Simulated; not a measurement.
Born–Oppenheimer molecular dynamics of H$_{4}$OSi (6 atoms, charge 0, multiplicity 1). It starts at the highest image of a converged band. Of that band: Neighbouring images differ by up to 2.4 eV, so the band resolves the path poorly. A vibrational analysis at the climbing image gives one clearly imaginary mode, 1749i cm⁻¹: a first-order saddle point.

The calculation used RKS BHLYP/6-31G*.

```
ensemble                      : NVE (velocity Verlet)
time step                     : 0.5 fs
steps asked                   : 200
starting velocities drawn for : 100 K
seed                          : 3739
```

First frame:

```xyz
6
Properties=species:S:1:pos:R:3
Si 0.156 0.045 -0.330
O 0.693 0.183 1.481
H 0.558 -0.627 1.986
H 1.524 -0.021 0.538
H -0.708 1.232 -0.536
H -0.802 -1.093 -0.321
```

Question: What does the run give?

Answer: The run went to its last step.

```
steps done                                               : 200
time covered                                             : 100 fs
mean temperature over the second half                    : 3961 K
spread of the potential energy over the second half      : 101.3 meV per atom
mean potential energy of the second half above the start : -333.1 meV per atom
```

The conserved energy stayed within 1.4 meV per atom of its start (net change -0.48 meV per atom), so the integration is sound. The kinetic energy rose, since the run started high on the potential surface and went downhill. A run of 0.1 ps of so small a system gives no equilibrium averages. The orbitals stay closed-shell, which can raise the energy where a bond breaks towards radicals; this wasn't checked here.

Question: What happens to the structure?

Answer: Between its relaxed ends the band would form O2–H4 and break Si1–H4. These pairs go: O2–H4 1.27 → 2.57 Å, Si1–H4 1.62 → 1.43 Å. In the last frame they stand as before the step (other bonds may differ from the relaxed reactants and products). These pairs come and go: their bonding changes 6 times, last at 66 of 100 fs, so the outcome isn't settled. It ends as one piece, H4OSi. Pairs count as bonded within 1.25 times the sum of covalent radii (0.12 Å more for H–H). Another seed would give other details.

Question: How do temperature and energy run in time?

Answer: 
```
time (fs)  T (K)  potential energy less start (eV)  conserved less start (meV/atom)
        0    100                             0.000                             0.00
        5     64                             0.019                             0.03
       10     61                             0.021                             0.07
       15    829                            -0.375                             0.30
       20   4977                            -2.525                            -0.54
       25   5193                            -2.635                            -0.31
       30   2899                            -1.447                            -0.06
       35   2701                            -1.347                            -0.30
       40   2567                            -1.277                            -0.27
       45   2864                            -1.429                            -0.05
       50   4226                            -2.134                            -0.09
       55   5118                            -2.599                            -0.77
       60   3049                            -1.528                            -0.53
       65   1321                            -0.629                             0.42
       70   5142                            -2.611                            -0.71
       75   5133                            -2.605                            -0.49
       80   3394                            -1.703                            -0.03
       85   3198                            -1.605                            -0.54
       90   4408                            -2.232                            -0.69
       95   4415                            -2.232                            -0.14
      100   4305                            -2.177                            -0.48
```

The run took 2.8 min on 1 thread of Arm Neoverse V2 (shared host), peak memory 0.082 GiB.
